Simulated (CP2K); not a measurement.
# C2HClF2 (SMILES FC(F)=CCl) at PBE/6-31G(d) (spherical functions), part 2 of 2

CP2K 2026.2. Earlier steps stand in the parts before.

### Step 3. The distorted shape

Input file molecule.xyz:

```xyz
6

F      0.973904    -0.988707     1.388073
C      0.340544    -0.740527     0.266403
F      0.265404    -1.810947    -0.476697
C     -0.218360     0.626770    -0.086550
Cl    -1.039010     0.926430    -1.552100
H     -0.103800     1.452000     0.598970
```

Input file gas.inp:

```
&global
  project gas
  run_type ENERGY
  print_level MEDIUM
&end global

&force_eval
  method Quickstep
  &dft
    basis_set_file_name ./6_31gs.basis
    potential_file_name POTENTIAL
    charge 0
    multiplicity 1
    &qs
      method GAPW
      eps_default 1.0E-10
    &end qs
    # plane-wave cutoff in Ry
    &mgrid
      cutoff 280
      rel_cutoff 50
      ngrids 4
    &end mgrid
    &poisson
      periodic NONE
      poisson_solver MULTIPOLE
    &end poisson
    # SCF settings
    &scf
      scf_guess ATOMIC
      eps_scf 1.0E-07
      max_scf 40
      &ot ON
        minimizer CG
        preconditioner FULL_SINGLE_INVERSE
      &end ot
      &outer_scf
        eps_scf 1.0E-07
        max_scf 10
      &end outer_scf
    &end scf
    # exchange and correlation
    &xc
      &xc_functional
        &gga_x_pbe
        &end gga_x_pbe
        &gga_c_pbe
        &end gga_c_pbe
      &end xc_functional
    &end xc
    &print
      &moments
        periodic F
        reference COM
        max_moment 1
      &end moments
      &mo_cubes
        nlumo 3
        nhomo -1
        write_cube F
      &end mo_cubes
      &lowdin ON
      &end lowdin
      &hirshfeld OFF
      &end hirshfeld
    &end print
  &end dft
  # atoms, cell and kinds
  &subsys
    # box in angstrom
    &cell
      abc [angstrom] 9 10.3 9.9
      periodic NONE
    &end cell
    &topology
      coord_file_name molecule.xyz
      coord_file_format XYZ
      &center_coordinates
      &end center_coordinates
    &end topology
    &kind F
      basis_set 6-31Gs
      potential ALL
      lebedev_grid 194
      radial_grid 100
    &end kind
    &kind C
      basis_set 6-31Gs
      potential ALL
      lebedev_grid 194
      radial_grid 100
    &end kind
    &kind Cl
      basis_set 6-31Gs
      potential ALL
      lebedev_grid 194
      radial_grid 100
    &end kind
    &kind H
      basis_set 6-31Gs
      potential ALL
      lebedev_grid 194
      radial_grid 100
    &end kind
  &end subsys
&end force_eval
```

Launch:

```
$ OMP_NUM_THREADS=1 cp2k.psmp -i gas.inp -o gas.out
```

What it wrote:

```text
CP2K| version string:                                       CP2K version 2026.2
 CP2K| Input file name                                                   gas.inp

 GLOBAL| Basis set file name                                      ./6_31gs.basis
 GLOBAL| Potential file name                                           POTENTIAL
 GLOBAL| Coordinate file name                                       molecule.xyz
 GLOBAL| Method name                                                        CP2K
 GLOBAL| Project name                                                        gas
 GLOBAL| Run type                                                         ENERGY
 GLOBAL| FFT library                                                       FFTW3
 GLOBAL| Diagonalization library                                       ScaLAPACK
 GLOBAL| Global print level                                               MEDIUM
 GLOBAL| Total number of message passing processes                             1
 GLOBAL| Number of threads for this process                                    1
 GLOBAL| CPU model name                                 Intel(R) Xeon(R) 6975P-C

 CELL| Volume [angstrom^3]:                                           917.730000
 CELL| Vector a [angstrom]:       9.000     0.000     0.000   |a| =     9.000000
 CELL| Vector b [angstrom]:       0.000    10.300     0.000   |b| =    10.300000
 CELL| Vector c [angstrom]:       0.000     0.000     9.900   |c| =     9.900000
 CELL| Angle (b,c), alpha [degree]:                                    90.000000
 CELL| Angle (a,c), beta  [degree]:                                    90.000000
 CELL| Angle (a,b), gamma [degree]:                                    90.000000
 CELL| Numerically orthorhombic:                                             YES
 CELL| Periodicity                                                          NONE

 GENERATE|  Preliminary Number of Bonds generated:                             0
 GENERATE|  Achieved consistency in connectivity generation.

 PW_GRID| Information for grid number                                          1
 PW_GRID| Cutoff [a.u.]                                                     30.0
 PW_GRID| spherical cutoff:                                                   NO
 PW_GRID|   Bounds   1              0      49                Points:          50
 PW_GRID|   Bounds   2              0      49                Points:          50
 PW_GRID|   Bounds   3              0      49                Points:          50
 PW_GRID| Volume element (a.u.^3)  0.4955E-01     Volume (a.u.^3)      6193.1491
 PW_GRID| Grid span                                                    HALFSPACE

 DFT| Spin restricted Kohn-Sham (RKS) calculation                            RKS
 DFT| Multiplicity                                                             1
 DFT| Number of spin states                                                    1
 DFT| Charge                                                                   0
 DFT| Self-interaction correction (SIC)                                       NO
 DFT| Cutoffs: density                                              1.000000E-10
 DFT|          gradient                                             1.000000E-10
 DFT|          tau                                                  1.000000E-10
 DFT|          cutoff_smoothing_range                               0.000000E+00
 DFT| XC density smoothing                                                  NONE
 DFT| XC derivatives                                                          PW

 FUNCTIONAL| GGA_X_PBE:
 FUNCTIONAL| {scale=1.000, spin-unpolarized}
 FUNCTIONAL| GGA_C_PBE:
 FUNCTIONAL| {scale=1.000, spin-unpolarized}

 QS| Method:                                                                GAPW
 QS| Density plane wave grid type                        NON-SPHERICAL FULLSPACE
 QS| Number of grid levels:                                                    4
 QS| Density cutoff [a.u.]:                                                140.0
 QS| Multi grid cutoff [a.u.]: 1) grid level                               140.0
 QS|                           2) grid level                                46.7
 QS|                           3) grid level                                15.6
 QS|                           4) grid level                                 5.2
 QS| Grid level progression factor:                                          3.0
 QS| Relative density cutoff [a.u.]:                                        25.0
 QS| Interaction thresholds: eps_pgf_orb:                                1.0E-05
 QS|                         eps_filter_matrix:                          0.0E+00
 QS|                         eps_core_charge:                            1.0E-12
 QS|                         eps_rho_gspace:                             1.0E-10
 QS|                         eps_rho_rspace:                             1.0E-10
 QS|                         eps_gvg_rspace:                             1.0E-05
 QS|                         eps_ppl:                                    1.0E-02
 QS|                         eps_ppnl:                                   1.0E-07
 QS| GAPW|      One center basis from orbital basis primitives
 QS| GAPW|                   eps_fit:                                    1.0E-04
 QS| GAPW|                   eps_iso:                                    1.0E-12
 QS| GAPW|                   eps_svd:                                    1.0E-08
 QS| GAPW|                   eps_cpc:                                    1.0E-10
 QS| GAPW|   atom-r-grid: quadrature:                                     GC_LOG
 QS| GAPW|      atom-s-grid:  max l :                                          4
[... 237 lines left out ...]
  Decoupling Energy:                                               0.0047287964
[... 25 lines left out ...]
  Decoupling Energy:                                               0.0012903921
[... 25 lines left out ...]
  Decoupling Energy:                                              -0.0000038204
[... 25 lines left out ...]
  Decoupling Energy:                                               0.0000717029
[... 25 lines left out ...]
  Decoupling Energy:                                               0.0002180711
[... 25 lines left out ...]
  Decoupling Energy:                                               0.0000936900
[... 38 lines left out ...]
  outer SCF iter =    1 RMS gradient =   0.15E-01 energy =       -735.9896194648
[... 35 lines left out ...]
  Decoupling Energy:                                               0.0000251466
[... 25 lines left out ...]
  Decoupling Energy:                                               0.0000087539
[... 25 lines left out ...]
  Decoupling Energy:                                               0.0000097753
[... 25 lines left out ...]
  Decoupling Energy:                                               0.0000100349
[... 25 lines left out ...]
  Decoupling Energy:                                               0.0000104400
[... 25 lines left out ...]
  Decoupling Energy:                                               0.0000107345
[... 48 lines left out ...]
  Decoupling Energy:                                               0.0000107533
[... 25 lines left out ...]
  Decoupling Energy:                                               0.0000104156
[... 25 lines left out ...]
  Decoupling Energy:                                               0.0000099044
[... 25 lines left out ...]
  Decoupling Energy:                                               0.0000095932
[... 25 lines left out ...]
  Decoupling Energy:                                               0.0000095600
[... 25 lines left out ...]
  Decoupling Energy:                                               0.0000096690
[... 38 lines left out ...]
  Total energy:                                              -736.13514561794557
[... 35 lines left out ...]
  Decoupling Energy:                                               0.0000097768
[... 25 lines left out ...]
  Decoupling Energy:                                               0.0000098411
[... 25 lines left out ...]
  Decoupling Energy:                                               0.0000098736
[... 25 lines left out ...]
  Decoupling Energy:                                               0.0000098833
[... 25 lines left out ...]
  Decoupling Energy:                                               0.0000098813
[... 25 lines left out ...]
  Decoupling Energy:                                               0.0000098775
[... 48 lines left out ...]
  Decoupling Energy:                                               0.0000098768
[... 25 lines left out ...]
  Decoupling Energy:                                               0.0000098754
[... 25 lines left out ...]
  Decoupling Energy:                                               0.0000098734
[... 25 lines left out ...]
  Decoupling Energy:                                               0.0000098720
[... 25 lines left out ...]
  Decoupling Energy:                                               0.0000098719
[... 25 lines left out ...]
  Decoupling Energy:                                               0.0000098721
[... 35 lines left out ...]
  Exchange-correlation energy:                                -14.64048376876701
[... 38 lines left out ...]
  Decoupling Energy:                                               0.0000098727
[... 25 lines left out ...]
  Decoupling Energy:                                               0.0000098727
[... 25 lines left out ...]
  Decoupling Energy:                                               0.0000098728
[... 25 lines left out ...]
  Decoupling Energy:                                               0.0000098728
[... 25 lines left out ...]
  Decoupling Energy:                                               0.0000098728
[... 25 lines left out ...]
  Decoupling Energy:                                               0.0000098728
[... 48 lines left out ...]
  Decoupling Energy:                                               0.0000098728
[... 25 lines left out ...]
  Decoupling Energy:                                               0.0000098728
     - OT LS       0.55E-03    0.4                     -736.1351468677
  Decoupling Energy:                                               0.0000098728
     9 OT CG       0.55E-03    0.9     0.00000011      -736.1351468686 -3.18E-12
  Decoupling Energy:                                               0.0000098728
     - OT LS       0.11E-02    0.4                     -736.1351468686
  Decoupling Energy:                                               0.0000098728
    10 OT CG       0.11E-02    1.1     0.00000009      -736.1351468686 -3.41E-13

  *** SCF run converged in    10 steps ***

  Electronic density on regular grids:        -29.2413178223       18.7586821777
  Core density on regular grids:               48.0000000000        0.0000000000
  Hard and soft densities (Lebedev):          -58.4025524902      -39.6438134836
  Total Rho_soft + Rho1_hard - Rho1_soft      -48.0000568289
  Total charge density (r-space):              -0.0000568289
  Total Rho_soft + Rho0_soft (g-space):        -0.0000577288

  Overlap energy of the core charge distribution:               0.00000139149373
  Self energy of the core charge distribution:               -467.60517296327743
  Core Hamiltonian energy:                                   -289.35827347389790
  Hartree energy:                                             110.22503614040035
  Exchange-correlation energy:                                -14.64048366178214

  GAPW| Exc from hard and soft atomic rho1:                   -45.19055177880917
  GAPW| local Eh = 1 center integrals:                        -29.56570252277131

  Total energy:                                              -736.13514686864380

  outer SCF iter =    7 RMS gradient =   0.88E-07 energy =       -736.1351468686
  outer SCF loop converged in   7 iterations or  493 steps

 !-----------------------------------------------------------------------------!
                     Mulliken Population Analysis

 #  Atom  Element  Kind  Atomic population                           Net charge
       1     F        1          9.200678                             -0.200678
       2     C        2          5.440308                              0.559692
       3     F        1          9.188648                             -0.188648
       4     C        2          6.425937                             -0.425937
       5     Cl       3         16.958967                              0.041033
       6     H        4          0.785462                              0.214538
 # Total charge                             48.000000                 -0.000000

 !-----------------------------------------------------------------------------!

 LOWDIN POPULATION ANALYSIS

 #  Atom  Element  Kind  Atomic population                           Net charge
       1     F        1          9.015574                             -0.015574
       2     C        2          5.855745                              0.144255
       3     F        1          9.005712                             -0.005712
       4     C        2          6.371953                             -0.371953
       5     Cl       3         16.916025                              0.083975
       6     H        4          0.834991                              0.165009
 # Total charge                             48.000000                 -0.000000

 ELECTRIC/MAGNETIC MOMENTS
  Reference Point [Bohr]              8.33639134      9.68272355      8.83850626
  Charges
    Electronic=    -48.00000000    Core=    48.00000000    Total=    -0.00000000
  Dipoles are based on the traditional operator.
  Dipole moment [Debye]
    X=  0.4341881E+00 Y=  0.7017146E-01 Z=  0.8960358E+00  Total=      0.9981600

  Eigenvalues of the occupied subspace spin            1
 ---------------------------------------------
    -100.67549102    -24.32955606    -24.32708180    -10.08421121
      -9.96824851     -9.19010927     -7.01594095     -7.00396045
      -7.00359416     -1.20493892     -1.14501360     -0.80613896
      -0.65778977     -0.57952213     -0.52983495     -0.48076950
      -0.47110757     -0.41210377     -0.39282925     -0.38307957
      -0.37108976     -0.32244478     -0.28034093     -0.19310447
 Fermi Energy [eV] :   -5.254640

  Using OT eigensolver for additional unoccupied orbitals spin            1
  Lowest Eigenvalues of the unoccupied subspace spin            1
 -----------------------------------------------------
 OT| Eigensolver reached convergence in 65 iterations
      -0.04711298     -0.00176423      0.07349042

 HOMO - LUMO gap [eV] :    3.972631

 ENERGY| Total FORCE_EVAL ( QS ) energy [hartree]           -736.135146868643801

 MEMORY| Estimated peak process memory [MiB]                                 590

 -------------------------------------------------------------------------------
 ----                             MULTIGRID INFO                            ----
 -------------------------------------------------------------------------------
 count for grid        1:          14008          cutoff [a.u.]          140.00
 count for grid        2:           1145          cutoff [a.u.]           46.67
 count for grid        3:            307          cutoff [a.u.]           15.56
 count for grid        4:             20          cutoff [a.u.]            5.19
 total gridlevel count  :          15480

 -------------------------------------------------------------------------------
 -                                                                             -
 -                                T I M I N G                                  -
 -                                                                             -
 -------------------------------------------------------------------------------
 SUBROUTINE                       CALLS  ASD         SELF TIME        TOTAL TIME
                                MAXIMUM       AVERAGE  MAXIMUM  AVERAGE  MAXIMUM
 CP2K                                 1  1.0    0.013    0.013  359.077  359.077
 qs_energies                          1  2.0    0.000    0.000  358.787  358.787
 scf_env_do_scf                       1  3.0    0.001    0.001  358.414  358.414
 scf_env_do_scf_inner_loop          493  4.0    0.039    0.039  351.570  351.570
 qs_ks_update_qs_env                500  5.0    0.005    0.005  313.965  313.965
 rebuild_ks_matrix                  493  6.0    0.002    0.002  313.928  313.928
 qs_ks_build_kohn_sham_matrix       493  7.0    0.106    0.106  313.926  313.926
 qs_vxc_create                      493  8.0    0.017    0.017  146.953  146.953
 fft_wrap_pw1pw2                   6692 10.1    0.079    0.079  139.887  139.887
 fft_wrap_pw1pw2_140               4460 11.6    3.141    3.141  136.205  136.205
 xc_rho_set_and_dset_create         493 10.0    1.935    1.935  104.540  104.540
 xc_vxc_pw_create                   250  9.0    1.479    1.479   98.918   98.918
 calculate_vxc_atom                 493  8.0   12.671   12.671   93.610   93.610
 xc_pw_derive                      2229 11.0    0.026    0.026   79.106   79.106
 fft3d_s                           6693 12.1   76.276   76.276   76.303   76.303
 -------------------------------------------------------------------------------

 -------------------------------------------------------------------------------
```

Wall time 6 min (1 thread of Intel Xeon 6975P-C (Granite Rapids), shared host); peak memory 0.57 GiB.

### Step 4. What came out

The summary covers parts 1 to 2.

Level: PBE/6-31G* (spherical functions).

```
                                                         quantity          value
                                        first shape: total energy  -736.15854 Eh
                                       first shape: dipole moment         1.02 D
                                         first shape: HOMO energy       -5.78 eV
                                         first shape: LUMO energy       -0.32 eV
                                       first shape: HOMO–LUMO gap        5.46 eV
                                    distorted shape: total energy  -736.13515 Eh
                                   distorted shape: dipole moment         1.00 D
                                     distorted shape: HOMO energy       -5.25 eV
                                     distorted shape: LUMO energy       -1.28 eV
                                   distorted shape: HOMO–LUMO gap        3.97 eV
energy change with the C2–C4 bond stretched from 1.321 to 1.519 Å       0.637 eV
```

With the C2–C4 bond stretched from 1.321 to 1.519 Å the energy rises by 0.64 eV (14.7 kcal/mol). The first shape isn't relaxed at this level, so the change isn't measured from a minimum.
